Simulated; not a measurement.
# CH4BN: trial inputs and their diagnosis

Aim: try 3 inputs for CH4BN as typed, read how each ends, and find what has to change.

Computed with an electronic-structure code, Gaussian basis. Level: the settings change from run to run.

1 further run of the same task is left out (it didn't finish). Runs told in other sessions of the task aren't counted.

## Step 1: The geometry

An earlier PBE0-D4 in a triple-zeta def2 set relaxation fixed the geometry.

SMILES `BC=N`, 7 atoms, charge 0, spin multiplicity 1.

Atoms are counted from 1 here; the program's logs count them from 0.

Bond lengths: B1–C2 1.561 Å, B1–H4 1.192 Å, B1–H5 1.197 Å, C2–N3 1.277 Å, C2–H6 1.100 Å, N3–H7 1.023 Å. Angles: C2–B1–H4 119.4°, C2–B1–H5 120.0°, H4–B1–H5 120.6°, B1–C2–N3 117.8°, B1–C2–H6 120.8°, N3–C2–H6 121.2°, C2–N3–H7 111.4°.

Geometry (Å):

| atom | x (Å) | y (Å) | z (Å) |
| --- | --- | --- | --- |
| B1 | -0.87414 | 0.33647 | -0.62516 |
| C2 | 0.40803 | 0.09687 | 0.23303 |
| N3 | 0.78614 | -1.10967 | 0.41326 |
| H4 | -1.15841 | -0.44177 | -1.48216 |
| H5 | -1.57712 | 1.27831 | -0.39951 |
| H6 | 0.91270 | 0.93363 | 0.73848 |
| H7 | 1.56409 | -1.16174 | 1.07626 |

## Step 2: Input 1

in.yaml reads:

```yaml
crystal:
  periodic: [false, false, false]
  atoms:
    - {symbol: B, position_ang: [-0.874145, 0.336474, -0.625161]}
    - {symbol: C, position_ang: [0.408031, 0.096867, 0.233028]}
    - {symbol: N, position_ang: [0.786145, -1.109671, 0.413264]}
    - {symbol: H, position_ang: [-1.158407, -0.441773, -1.482160]}
    - {symbol: H, position_ang: [-1.577119, 1.278312, -0.399509]}
    - {symbol: H, position_ang: [0.912704, 0.933627, 0.738477]}
    - {symbol: H, position_ang: [1.564092, -1.161736, 1.076261]}
basis:
  gaussian: {orbitals: def2-mTZVP}
total_charge: 1
magnetization: {spin_polarized: true, initial_magnetization: 1}
hamiltonian: {xc: {name: wB97M-V}}
charge: 1
```

Started as:

```bash
$ dft run in.yaml --threads 2 --pin off --events-out ev --progress --plain --max-ram 4352MiB
```

Output:

```text
Error: YAML parse error: error: line 16 column 1: unknown field `charge`, expected one of crystal, accuracy, basis, kpoints, hamiltonian, magnetization, projection, total_charge, correlation, batch, efield, external_charges, scf, relax, neb, saddle, md, ramp, phonons, dielectric, real_time, elastic, magnetic_configurations, gw, evaluate, workflow, output, checkpoint, execution
  --> <input>:16:1
   |
14 | magnetization: {spin_polarized: true, initial_magnetization: 1}
15 | hamiltonian: {xc: {name: wB97M-V}}
16 | charge: 1
   | ^ unknown field `charge`, expected one of crystal, accuracy, basis, kpoints, hamiltonian, magnetization, projection, total_charge, correlation, batch, efield, external_charges, scf, relax, neb, saddle, md, ramp, phonons, dielectric, real_time, elastic, magnetic_configurations, gw, evaluate, workflow, output, checkpoint, execution
```

Run time: 0.05 s. Hardware: 2 threads of Arm Neoverse V1, shared host.

Diagnosis: Refused before any calculation. The input holds a key that doesn't belong there. It also asks for charge 1 and multiplicity 2, another species or state than the molecule above. 

## Step 3: Input 2

in.yaml reads:

```yaml
crystal:
  periodic: [false, false, false]
  atoms:
    - {symbol: B, position_ang: [-0.805490, 0.429876, -0.682237]}
    - {symbol: C, position_ang: [0.433158, 0.254497, -0.031369]}
    - {symbol: N, position_ang: [0.593068, -1.001677, 0.461684]}
    - {symbol: H, position_ang: [-1.349676, -0.501189, -1.408619]}
    - {symbol: H, position_ang: [-1.533570, 1.236471, -0.330643]}
    - {symbol: H, position_ang: [1.100044, 0.836824, 0.662954]}
    - {symbol: H, position_ang: [1.444060, -1.217766, 0.997767]}
basis:
  gaussian: {orbitals: def2-mTZVP, fitting: {mean_field: def2-universal-jkfit}}
total_charge: 1
magnetization: {spin_polarized: true, initial_magnetization: 1}
hamiltonian: {xc: {name: B2PLYP}, dispersion: d2}
output: {forces: true}
```

Same command.

Output:

```text
Error: YAML parse error: error: line 15 column 47: hamiltonian.dispersion: `d2` is not `none`, `rvv10`, `d3bj`, `d3bjatm`, `d4` or a map `{method: …, s8: …, a1: …, a2_bohr: …}` (numbers without units, a2 in bohr) or `{method: …, functional: …}`
  --> <input>:15:47
   |
13 | total_charge: 1
14 | magnetization: {spin_polarized: true, initial_magnetization: 1}
15 | hamiltonian: {xc: {name: B2PLYP}, dispersion: d2}
   |                                               ^ hamiltonian.dispersion: `d2` is not `none`, `rvv10`, `d3bj`, `d3bjatm`, `d4` or a map `{method: …, s8: …, a1: …, a2_bohr: …}` (numbers without units, a2 in bohr) or `{method: …, functional: …}`
16 | output: {forces: true}
   |
```

It took 0.05 s on 2 threads of Arm Neoverse V1, shared host.

**Diagnosis.** The program refused the input. d2 isn't among the dispersion terms that the program offers. It also asks for charge 1 and multiplicity 2, another species or state than the molecule above. Its coordinates are also moved off the relaxed structure (shortest distance 1.03 Å, against 1.02 Å), and have to be restored too. Cure: name d3bj, d3bjatm, d4 or rvv10, or leave the key out, and set charge and spin to those of the species named.

## Step 4: Input 3

in.yaml reads:

```yaml
crystal:
  periodic: [false, false, false]
  atoms:
    - {symbol: B, position_ang: [-0.874145, 0.336474, -0.625161]}
    - {symbol: C, position_ang: [0.408031, 0.096867, 0.233028]}
    - {symbol: N, position_ang: [0.786145, -1.109671, 0.413264]}
    - {symbol: H, position_ang: [-1.158407, -0.441773, -1.482160]}
    - {symbol: H, position_ang: [-1.577119, 1.278312, -0.399509]}
    - {symbol: H, position_ang: [0.912704, 0.933627, 0.738477]}
    - {symbol: Xx, position_ang: [1.564092, -1.161736, 1.076261]}
basis:
  gaussian: {orbitals: aug-cc-pVDZ}
hamiltonian: {xc: {name: revPBE}}
output: {forces: true}
```

Same command.

Output:

```text
Error: YAML parse error: error: line 10 column 16: `Xx` is not an element symbol (H … Og, case-exact)
  --> <input>:10:16
   |
 8 |     - {symbol: H, position_ang: [-1.577119, 1.278312, -0.399509]}
 9 |     - {symbol: H, position_ang: [0.912704, 0.933627, 0.738477]}
10 |     - {symbol: Xx, position_ang: [1.564092, -1.161736, 1.076261]}
   |                ^ `Xx` is not an element symbol (H … Og, case-exact)
11 | basis:
12 |   gaussian: {orbitals: aug-cc-pVDZ}
   |
```

Run time: 0.05 s. Hardware: 2 threads of Arm Neoverse V1, shared host.

Diagnosis: The program refused the input. An element symbol is wrong. Cure: correct the symbol.

## Step 5: How the tries ended

| input | level | ended | cause | time |
| --- | --- | --- | --- | --- |
| 1 | wB97M-V/def2-mTZVP | refused | the input holds a key that doesn't belong there | 0.05 s |
| 2 | B2PLYP/def2-mTZVP | refused | d2 isn't among the dispersion terms that the program offers | 0.05 s |
| 3 | revPBE/aug-cc-pVDZ | refused | an element symbol is wrong | 0.05 s |

**Reading.** 3 refused. A refusal costs next to no computing time.
